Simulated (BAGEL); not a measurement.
# CH5BS− (SMILES [BH2-]SC) at ROHF/6-31G(d) (density fitting with qzvpp-jkfit, spherical functions)

Aim: the vertical doublet–quartet gap of CH5BS− at ROHF/6-31G* (density fitting with qzvpp-jkfit, spherical functions), from 2 runs. 

The calculation is run with BAGEL 1.2.2.

1 further run of the same task is left out (set aside as unsound or not needed).

### Step 1. The system as given

CH5BS−: 8 atoms, total charge -1, spin state doublet. SMILES: `[BH2-]SC`. The coordinates come from a GFN2-xTB relaxation.

Bond lengths: B1–S2 1.760 Å, B1–H4 1.195 Å, B1–H5 1.193 Å, C3–H6 1.082 Å, C3–H7 1.081 Å, C3–H8 1.082 Å. Angles: S2–B1–H4 121.1°, S2–B1–H5 120.2°, H4–B1–H5 118.6°, H6–C3–H7 112.6°, H6–C3–H8 112.4°, H7–C3–H8 112.6°. A long bond or contact: S2–C3 2.175 Å.

### Step 2. A single-point energy at ROHF/6-31G(d) (density fitting with qzvpp-jkfit, spherical functions)

hf.json reads:

```json
{ "bagel" : [

{
  "title" : "molecule",
  "basis" : "6-31gs.json",
  "df_basis" : "qzvpp-jkfit",
  "angstrom" : true,
  "geometry" : [
    { "atom" : "B", "xyz" : [      -0.944180,       1.016160,      -0.999290 ] },
    { "atom" : "S", "xyz" : [       0.679900,       0.337000,      -1.004870 ] },
    { "atom" : "C", "xyz" : [       0.807640,      -0.844480,       0.816650 ] },
    { "atom" : "H", "xyz" : [      -1.903120,       0.325970,      -1.179850 ] },
    { "atom" : "H", "xyz" : [      -1.104760,       2.187800,      -0.842700 ] },
    { "atom" : "H", "xyz" : [       0.706170,      -0.144060,       1.635140 ] },
    { "atom" : "H", "xyz" : [       1.772590,      -1.331700,       0.803180 ] },
    { "atom" : "H", "xyz" : [      -0.014250,      -1.546690,       0.771740 ] }
  ]
},

{ "title" : "rohf", "charge" : -1, "nopen" : 1 },

{ "title" : "print", "file" : "orbitals.molden", "orbitals" : true }

]}
```

The basis set 6-31G* is read from a file made from the Basis Set Exchange's data (not shown).

Run with:

```bash
$ BAGEL_NUM_THREADS=1 BAGEL hf.json > hf.out
```

The program printed:

```text
* using 1 threads per process

  ===============================================================
  ===============================================================

  *** Geometry ***

  { "atom" : "B", "xyz" : [     -1.784242,      1.920264,     -1.888384 ] },
  { "atom" : "S", "xyz" : [      1.284825,      0.636838,     -1.898929 ] },
  { "atom" : "C", "xyz" : [      1.526218,     -1.595836,      1.543245 ] },
  { "atom" : "H", "xyz" : [     -3.596376,      0.615994,     -2.229593 ] },
  { "atom" : "H", "xyz" : [     -2.087694,      4.134343,     -1.592472 ] },
  { "atom" : "H", "xyz" : [      1.334468,     -0.272234,      3.089967 ] },
  { "atom" : "H", "xyz" : [      3.349710,     -2.516548,      1.517790 ] },
  { "atom" : "H", "xyz" : [     -0.026929,     -2.922821,      1.458377 ] },

  Number of auxiliary basis functions:      368

  Since a DF basis is specified, we compute 2- and 3-index integrals:
    o Being stored without compression. Storage requirement is 0.009 GB

  Number of basis functions:       56
  Number of electrons      :       32

    * METHOD: MOLECULE                             0.12

  *** Open-shell HF ***

  === Nuclear Repulsion ===
    87.6148761818

      * DIIS with orbital gradients will be used.

  === ROHF iteration (6-31gs.json) ===
      0       -462.81536063          0.02915358           0.04
      1       -462.88574768          0.00995986           0.04
      2       -462.89326799          0.00439127           0.04
      3       -462.89486529          0.00124288           0.04
      4       -462.89517981          0.00051587           0.04
      5       -462.89533623          0.00048226           0.04
      6       -462.89558355          0.00043717           0.04
      7       -462.89601096          0.00036008           0.05
      8       -462.89625297          0.00016046           0.04
      9       -462.89644523          0.00005908           0.04
     10       -462.89647931          0.00002392           0.04
     11       -462.89648115          0.00001409           0.04
     12       -462.89649804          0.00000654           0.04
     13       -462.89648911          0.00000330           0.04
     14       -462.89648990          0.00000104           0.04
     15       -462.89649088          0.00000033           0.04
     16       -462.89649090          0.00000013           0.04
     17       -462.89649090          0.00000005           0.04
     18       -462.89649092          0.00000002           0.04
     19       -462.89649092          0.00000001           0.04
    * SCF iteration converged.

    * S^2 (ROHF) is 0.7500

    * Permanent dipole moment:
           (   -0.842035,     0.877611,    -0.859929) a.u.

    * METHOD: ROHF                                 0.94

    * METHOD: PRINT                                0.01

  ===============================================================
```

It took 1.2 s on 1 thread of Arm Neoverse V1, shared host.

### Step 3. The quartet, same level

job.json reads:

```json
{ "bagel": [

{
  "title": "molecule",
  "basis": "6-31gs.json",
  "df_basis": "qzvpp-jkfit",
  "angstrom": "true",
  "geometry": [
    { "atom": "B", "xyz": [      -0.944180,       1.016160,      -0.999290 ] },
    { "atom": "S", "xyz": [       0.679900,       0.337000,      -1.004870 ] },
    { "atom": "C", "xyz": [       0.807640,      -0.844480,       0.816650 ] },
    { "atom": "H", "xyz": [      -1.903120,       0.325970,      -1.179850 ] },
    { "atom": "H", "xyz": [      -1.104760,       2.187800,      -0.842700 ] },
    { "atom": "H", "xyz": [       0.706170,      -0.144060,       1.635140 ] },
    { "atom": "H", "xyz": [       1.772590,      -1.331700,       0.803180 ] },
    { "atom": "H", "xyz": [      -0.014250,      -1.546690,       0.771740 ] }
  ]
},

{
  "title": "rohf",
  "charge": -1,
  "nopen": 3
},

{
  "title": "print",
  "file": "orbitals.molden",
  "orbitals": "true"
}

]}
```

The basis set 6-31G* is read from a file made from the Basis Set Exchange's data (not shown).

Run with:

```bash
$ BAGEL_NUM_THREADS=1 BAGEL job.json > job.out
```

The program printed:

```text
* using 1 threads per process

  ===============================================================
  ===============================================================

  *** Geometry ***

  { "atom" : "B", "xyz" : [     -1.784242,      1.920264,     -1.888384 ] },
  { "atom" : "S", "xyz" : [      1.284825,      0.636838,     -1.898929 ] },
  { "atom" : "C", "xyz" : [      1.526218,     -1.595836,      1.543245 ] },
  { "atom" : "H", "xyz" : [     -3.596376,      0.615994,     -2.229593 ] },
  { "atom" : "H", "xyz" : [     -2.087694,      4.134343,     -1.592472 ] },
  { "atom" : "H", "xyz" : [      1.334468,     -0.272234,      3.089967 ] },
  { "atom" : "H", "xyz" : [      3.349710,     -2.516548,      1.517790 ] },
  { "atom" : "H", "xyz" : [     -0.026929,     -2.922821,      1.458377 ] },

  Number of auxiliary basis functions:      368

  Since a DF basis is specified, we compute 2- and 3-index integrals:
    o Being stored without compression. Storage requirement is 0.009 GB

  Number of basis functions:       56
  Number of electrons      :       32

    * METHOD: MOLECULE                             0.12

  *** Open-shell HF ***

  === Nuclear Repulsion ===
    87.6148761818

      * DIIS with orbital gradients will be used.

  === ROHF iteration (6-31gs.json) ===
      0       -462.65739845          0.03268300           0.04
      1       -462.74877500          0.01182953           0.04
      2       -462.76388324          0.00526557           0.04
      3       -462.76728230          0.00175209           0.04
      4       -462.76837748          0.00059035           0.04
      5       -462.76863033          0.00023821           0.04
      6       -462.76869357          0.00010785           0.04
      7       -462.76872397          0.00007726           0.04
      8       -462.76873128          0.00004210           0.04
      9       -462.76874461          0.00002713           0.04
     10       -462.76874771          0.00001265           0.04
     11       -462.76874919          0.00000561           0.04
     12       -462.76874891          0.00000220           0.04
     13       -462.76874849          0.00000096           0.04
     14       -462.76874839          0.00000049           0.04
     15       -462.76874832          0.00000022           0.04
     16       -462.76874829          0.00000011           0.04
     17       -462.76874827          0.00000007           0.04
     18       -462.76874827          0.00000004           0.04
     19       -462.76874827          0.00000002           0.04
     20       -462.76874827          0.00000001           0.04
     21       -462.76874827          0.00000001           0.04
    * SCF iteration converged.

    * S^2 (ROHF) is 3.7500

    * Permanent dipole moment:
           (   -1.246173,     0.883860,    -0.601562) a.u.

    * METHOD: ROHF                                 1.04

    * METHOD: PRINT                                0.01

  ===============================================================
```

It took 1.3 s on 1 thread of Arm Neoverse V1, shared host.

### Step 4. Outcome

Level: ROHF/6-31G* (density fitting with qzvpp-jkfit, spherical functions).

| quantity | value |
| --- | --- |
| doublet: total energy | -462.89649 Eh |
| doublet: ⟨S²⟩ | 0.750 |
| quartet: total energy | -462.76875 Eh |
| quartet: ⟨S²⟩ | 3.750 |
| vertical energy of the quartet above the doublet | 3.476 eV |

What this shows: At this shape the quartet lies 3.48 eV (335 kJ/mol) above the doublet.
